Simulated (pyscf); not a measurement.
Single points on ωB97X-D3(BJ)/def2-SVP structures (PySCF, gas phase).

**Question.** Estimate by transition-state theory the rate constant of •O–As(OH)–OH + H₂ -> HO–As(OH)–OH + H• (doublet surface; H–H broken, H–O formed) at 1200 K, with ωB97M-D3(BJ)/def2-TZVP energies (ideal gas, 1 atm, RRHO with modes under 100 cm⁻¹ raised to 100, one conformer, R ln 2 for chiral ones without a mode under 150 cm⁻¹; no tunnelling).

**Answer.** The electronic barrier is 8.6 kcal/mol and the thermal terms add +31.7, so ΔG‡ = 40.3 kcal/mol. With k_BT/h = 2.50e+13 s⁻¹ and RT = 2.385 kcal/mol, and a volume of 1.64e-19 cm³ per molecule at 1 atm, k = 1.8e-13 cm³ molecule⁻¹ s⁻¹. Wigner's tunnelling factor for 1101i cm⁻¹ would be 1.07. A shift of 1 kcal/mol in the barrier changes k by a factor 1.5. This is the saddle that the search found; another between the same sides may lie lower. The angle at the transferred H is 168°. Elements up to Kr have no core potential and no relativistic terms here.
